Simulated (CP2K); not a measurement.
**PM6 run of CH2AlN (AlH2(CN))**

What is the energy difference between two shapes of CH2AlN (AlH2(CN)) at PM6? 

The results are computed with CP2K 2026.2.

4 further runs of the same task are left out: 1 that didn't finish, 3 set aside as unsound or not needed.

## Step 1: The structure to begin with

The species is CH2AlN (5 atoms), meant as a singlet with charge 0. SMILES: `[H][Al]([H])[C]#N`. Geometry: a GFN2-xTB relaxation, a rough one for these elements and not checked as a minimum.

Bond lengths: Al1–C4 1.977 Å, C4–N5 1.154 Å, Al1–H2 1.545 Å, Al1–H3 1.546 Å. Angles: Al1–C4–N5 179.7°, H2–Al1–C4 120.1°, H3–Al1–C4 120.4°, H2–Al1–H3 119.5°.

## Step 2: Energy and gradient at PM6

gas.inp reads:

```
&FORCE_EVAL
   METHOD QUICKSTEP
   &DFT
      &QS
         METHOD PM6
         EPS_DEFAULT 1.0E-10
         &SE
            &COULOMB
               CUTOFF [angstrom] 50
               RC_RANGE [angstrom] 0
            &END
            &EXCHANGE
               CUTOFF [angstrom] 50
               RC_RANGE [angstrom] 0
            &END
         &END
      &END
      &POISSON
         PERIODIC NONE
         POISSON_SOLVER ANALYTIC
      &END
      &SCF
         SCF_GUESS ATOMIC
         EPS_SCF 1.0E-06
         MAX_SCF 150
         ADDED_MOS 8
         &DIAGONALIZATION
            ALGORITHM STANDARD
         &END
         &MIXING
            METHOD DIRECT_P_MIXING
            ALPHA 0.4
         &END
      &END
      &PRINT
         &MOMENTS
            PERIODIC F
            REFERENCE COM
            MAX_MOMENT 1
         &END
         &MO ON
            ENERGIES T
            OCCUPATION_NUMBERS T
            NDIGITS 6
            &EACH
               QS_SCF 0
            &END
            ADD_LAST NUMERIC
         &END
         &HIRSHFELD OFF
         &END
      &END
   &END
   &SUBSYS
      &CELL
         ABC 13.1 14.1 10.1
         PERIODIC NONE
      &END
      &COORD
         UNIT bohr
         Al     0.6676780     1.1642036     0.0150044
         H      3.5858876     1.1686066     0.1110025
         H     -0.7752412     3.7035420    -0.0450511
         C     -1.1994659    -2.0706863    -0.0278735
         N     -2.2788396    -3.9656470    -0.0530635
      &END
      &TOPOLOGY
         &CENTER_COORDINATES
         &END
      &END
   &END
   &PRINT
      &FORCES ON
      &END
   &END
&END

&GLOBAL
   PROJECT gas
   RUN_TYPE ENERGY_FORCE
   PRINT_LEVEL MEDIUM
&END
```

On the command line:

```sh
$ OMP_NUM_THREADS=1 cp2k.psmp gas.inp > gas.out
```

The program printed, shortened:

```text
CP2K| version string:                                       CP2K version 2026.2
[...]
 GLOBAL| Method name                                                        CP2K
[...]
 GLOBAL| Run type                                                   ENERGY_FORCE
[...]
                             - Atoms:                                          5
[...]
                             - Spherical basis functions:                     19
[...]
 Number of electrons:                                                         14
[...]
     1 P_Mix/Diag. 0.40E+00    0.0     0.97062364       -10.1000136568 -1.01E+01
[...]
    14 DIIS/Diag.  0.14E-06    0.0     0.00000013       -13.8538400640 -4.31E-12
  *** SCF run converged in    14 steps ***
  Core-core repulsion energy [eV]:                            451.73764899795407
  Core Hamiltonian energy [eV]:                              -598.20390972600694
  Two-electron integral energy [eV]:                         -461.03179828192054
  Electronic energy [eV]:                                    -828.71980886696713
  Total energy [eV]:                                         -376.98215986901306
  Atomic reference energy [eV]:                               380.98532521018052
  Heat of formation [kcal/mol]:                                92.31519314310849
[...]
 SE_DIPOLE| Moment [Debye]         -1.94261437      -3.38862008      -0.04349677
 SE_DIPOLE| Derivative [a.u.]       0.00000000       0.00000000       0.00000000
 ENERGY| Total FORCE_EVAL ( QS ) energy [hartree]            -13.853840064006317
 FORCES| Atomic forces [hartree/bohr]
 FORCES|   Atom     x               y               z               |f|
 FORCES|      1 -1.13189215E-02 -1.89193575E-02 -2.21050419E-04   2.20478783E-02
 FORCES|      2  8.25354585E-03 -6.94882821E-03  2.93728698E-04   1.07932159E-02
 FORCES|      3 -9.98818075E-03  3.30336110E-03 -3.57214997E-04   1.05263266E-02
 FORCES|      4  5.23962452E-03  8.49689408E-03  9.39674207E-05   9.98297070E-03
 FORCES|      5  7.81393193E-03  1.40679305E-02  1.90569297E-04   1.60934930E-02
 FORCES| Sum     1.04083409E-16 -1.38777878E-16 -6.50521303E-18
 FORCES| Total atomic force                                       1.73594277E-16
[...]
```

Wall time 0.26 s (1 thread of Arm Neoverse V1, shared host).

## Step 3: The distorted shape

gas.inp reads:

```
&FORCE_EVAL
  METHOD QS
  &DFT
    CHARGE 0
    MULTIPLICITY 1
    &QS
      METHOD PM6
      EPS_DEFAULT 1.0E-10
      &SE
        &COULOMB
          CUTOFF [angstrom] 50
          RC_RANGE [angstrom] 0
        &END COULOMB
        &EXCHANGE
          CUTOFF [angstrom] 50
          RC_RANGE [angstrom] 0
        &END EXCHANGE
      &END SE
    &END QS
    &POISSON
      PERIODIC NONE
      POISSON_SOLVER ANALYTIC
    &END POISSON
    &SCF
      SCF_GUESS ATOMIC
      EPS_SCF 1.0E-06
      MAX_SCF 150
      ADDED_MOS 8
      &DIAGONALIZATION
        ALGORITHM STANDARD
      &END DIAGONALIZATION
      &MIXING
        METHOD DIRECT_P_MIXING
        ALPHA 0.4
      &END MIXING
    &END SCF
    &PRINT
      &MOMENTS
        PERIODIC F
        REFERENCE COM
        MAX_MOMENT 1
      &END MOMENTS
      &MO ON
        ENERGIES T
        OCCUPATION_NUMBERS T
        NDIGITS 6
        &EACH
          QS_SCF 0
        &END EACH
        ADD_LAST NUMERIC
      &END MO
      &HIRSHFELD OFF
      &END HIRSHFELD
    &END PRINT
  &END DFT
  &SUBSYS
    &CELL
      ABC [angstrom] 13.1 13.9 10.1
      PERIODIC NONE
    &END CELL
    &COORD
      UNIT bohr
      Al     0.6358494     1.0277653    -0.0262502
      H      3.5052530     0.9516018    -0.1241985
      H     -0.6730524     3.6177692     0.0104124
      C     -1.2774190    -2.0651078    -0.0032333
      N     -2.3925312    -3.7898287     0.0266659
    &END COORD
    &TOPOLOGY
      &CENTER_COORDINATES
      &END CENTER_COORDINATES
    &END TOPOLOGY
  &END SUBSYS
  &PRINT
    &FORCES ON
    &END FORCES
  &END PRINT
&END FORCE_EVAL
&GLOBAL
  PROJECT gas
  RUN_TYPE ENERGY_FORCE
  PRINT_LEVEL MEDIUM
&END GLOBAL
```

On the command line:

```sh
$ OMP_NUM_THREADS=1 cp2k.psmp -i gas.inp -o gas.out
```

The program printed, shortened:

```text
CP2K| version string:                                       CP2K version 2026.2
[...]
 GLOBAL| Method name                                                        CP2K
[...]
 GLOBAL| Run type                                                   ENERGY_FORCE
[...]
                             - Atoms:                                          5
[...]
                             - Spherical basis functions:                     19
[...]
 Number of electrons:                                                         14
[...]
     1 P_Mix/Diag. 0.40E+00    0.0     0.97493739        -9.9341894328 -9.93E+00
[...]
    14 DIIS/Diag.  0.12E-06    0.0     0.00000018       -13.8440627093 -2.34E-12
  *** SCF run converged in    14 steps ***
  Core-core repulsion energy [eV]:                            466.49301242136562
  Core Hamiltonian energy [eV]:                              -601.10688097985496
  Two-electron integral energy [eV]:                         -484.20447191799559
  Electronic energy [eV]:                                    -843.20911693885273
  Total energy [eV]:                                         -376.71610451748705
  Atomic reference energy [eV]:                               380.98532521018052
  Heat of formation [kcal/mol]:                                98.45057578901155
[...]
 SE_DIPOLE| Moment [Debye]         -1.79216244      -2.88642706       0.00098191
 SE_DIPOLE| Derivative [a.u.]       0.00000000       0.00000000       0.00000000
 ENERGY| Total FORCE_EVAL ( QS ) energy [hartree]            -13.844062709317981
 FORCES| Atomic forces [hartree/bohr]
 FORCES|   Atom     x               y               z               |f|
 FORCES|      1 -6.58069496E-03  3.96826909E-04 -7.29903725E-04   6.63293126E-03
 FORCES|      2  2.21855632E-02 -7.35039985E-03 -4.46867555E-04   2.33757841E-02
 FORCES|      3 -1.29482095E-02  8.79487279E-03  6.89605274E-04   1.56678483E-02
 FORCES|      4  9.25285863E-02  1.47237036E-01 -1.69908094E-03   1.73905638E-01
 FORCES|      5 -9.51852451E-02 -1.49078336E-01  2.18624694E-03   1.76887990E-01
 FORCES| Sum     0.00000000E+00 -4.99600361E-16  8.67361738E-19
 FORCES| Total atomic force                                       4.99601114E-16
[...]
```

Wall time 0.26 s (1 thread of Arm Neoverse V1, shared host).

## Step 4: Summary of results

Level: PM6.

```
                                                  quantity          value
                                 first shape: total energy   -13.85384 Eh
                                first shape: dipole moment         3.91 D
                                  first shape: HOMO energy      -11.72 eV
                                  first shape: LUMO energy       -0.22 eV
                                first shape: HOMO–LUMO gap       11.50 eV
    first shape: heat of formation at this unrelaxed shape  92.3 kcal/mol
                     first shape: largest force on an atom     1.134 eV/Å
                             distorted shape: total energy   -13.84406 Eh
                            distorted shape: dipole moment         3.40 D
                              distorted shape: HOMO energy      -11.60 eV
                              distorted shape: LUMO energy       -0.12 eV
                            distorted shape: HOMO–LUMO gap       11.47 eV
distorted shape: heat of formation at this unrelaxed shape  98.5 kcal/mol
                 distorted shape: largest force on an atom     9.096 eV/Å
                    energy change with the atoms displaced       0.266 eV
```

What this shows: With the atoms displaced the energy rises by 0.27 eV (25.7 kJ/mol). The first shape isn't relaxed at this level, so the change isn't measured from a minimum. The largest force (first shape) is 1.13 eV/Å: the shape isn't a stationary point for this species at this level.
